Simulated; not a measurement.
Starting geometry of a relaxation: [BF3]+ (intended: bonds B1–F2, B1–F3, B1–F4), bond B1-F3 stretched by 1.4 A.

```xyz
4

B     -0.0035    -0.3248     0.1305
F     -1.1054    -1.0146     0.1275
F      0.0237     2.1804    -0.8764
F      1.0853    -0.8411     0.6183
```
Charge +1, spin multiplicity 2.

Level of theory: PBE0/def2-TZVP, unrestricted.

After 12 energy evaluations the energy has fallen by 48.1 kcal/mol and the intended bonds are there. Against the start: Newly counted as bonds: B1–F3 (2.70 → 1.36 Å). The end point (C2v): first-order saddle, 358i cm⁻¹. The lowest imaginary mode moves mainly B1, F3, F2, F4. The symmetry of the start probably held the run here.
Followed downhill from there, the structure relaxes by a further 2.74 kcal/mol and the same atoms stay bonded (now one short and two long B–F bonds, 1.25/1.36 Å, against two short and one long before, 1.29/1.36 Å; sorted bond angles differing by up to 20°). The end point (C2v): minimum.

Final geometry:
Distances (Å): B1–F2 1.248, B1–F3 1.358, B1–F4 1.358; angles (°): F2–B1–F3 132.9, F2–B1–F4 132.9, F3–B1–F4 94.1.

At the end point <S²> = 0.76. Bonds are judged by distance (1.2 times the sum of covalent radii, 1.32 for bridging hydrogen, 1.5 where pieces are held stiffly; atoms across a flat four-ring of two O, N, S or halogen bridges, and doubly bridged s-block atoms, are not joined).
